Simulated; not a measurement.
# Chalcopyrite ZnSnAs2: cohesive energy by level of theory

No measured value is used here.

```csv
level (code),value (eV/atom),cell (Å³/atom)
LDA,3.60,24.26
PBE,2.74,26.26
PBEsol,(withheld),25.01
HSE06,2.72,25.52
```

Complete the blanks.


- PBEsol, value (eV/atom): 3.14

Density-functional levels without +SOC have no spin–orbit coupling, which shifts binding energies of heavy elements. Each level is taken at its own relaxed cell. Cutoffs and k meshes differ between the levels. The program's density-functional and Hartree–Fock values are scalar-relativistic unless marked +SOC, with PAW data made under PBE.
